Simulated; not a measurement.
System: cubic perovskite CsSnBr₃. Method: r²SCAN+rVV10 (PAW).

Settings: plane-wave cutoff 560 eV, 6×6×6 k mesh, Fermi–Dirac smearing 0.01 eV, scalar-relativistic PAW data made under PBE.

Pressure at four volumes; x = ln(V/38.533 Å³). One pressure is withheld.

```csv
V (Å³/atom),x,P (GPa)
36.221,-0.0619,1.700
38.533,0.0000,0.000
40.074,0.0392,-0.856
40.845,0.0583,?
```

Q: Pass a parabola P(x) through the three rows shown, estimate the bulk modulus and its pressure derivative near zero pressure, and predict the withheld pressure.

A: Slopes between the rows: (0.000 − (1.700))/(0.0000 − (-0.0619)) = -27.46 and (-0.856 − (0.000))/(0.0392 − (0.0000)) = -21.84 GPa. Their difference over the span 0.1011 is c = 5.62/0.1011 = 55.6 GPa, so P(x) = 1.700 + (-27.46)(x − (-0.0619)) + 55.6 (x − (-0.0619))(x − (0.0000)). At the middle row B = −dP/dx = −[-27.46 + 55.6 × 0.0619] = 24.0 GPa, and B′ = dB/dP = 2c/B = 4.6. At x = 0.0583 the parabola gives -1.211 GPa; the run gives -1.217 GPa. The Birch–Murnaghan fit to the energies at all volumes has B0 = 23.9 GPa and B′ = 4.6.

Note: the relaxation could not lower the start's symmetry, so the cell can be a saddle point above a distorted one.

Spin–orbit coupling is not included.
